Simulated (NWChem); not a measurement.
A series in which one site is exchanged, each optimised at PBE0/def2-SVP with NWChem, gas phase unless a solvent is named. This build's default masses of Se (78.918 u) and Br (79.917 u) are each other's, which moves their modes by up to 0.6 %.

A: C=C(C)Cl (C3H5Cl; site = Cl)
B: CC=C (C3H6; site = H)
C: C=C(C)Br (C$_{3}$H$_{5}$Br; site = Br)
D: C=C(C)F (C₃H₅F; site = F)

Rank them by vertical ionisation energy, ΔSCF, PBE/def2-SVP (eV), lowest first.

C (9.13), A (9.30), D (9.53), B (9.70)
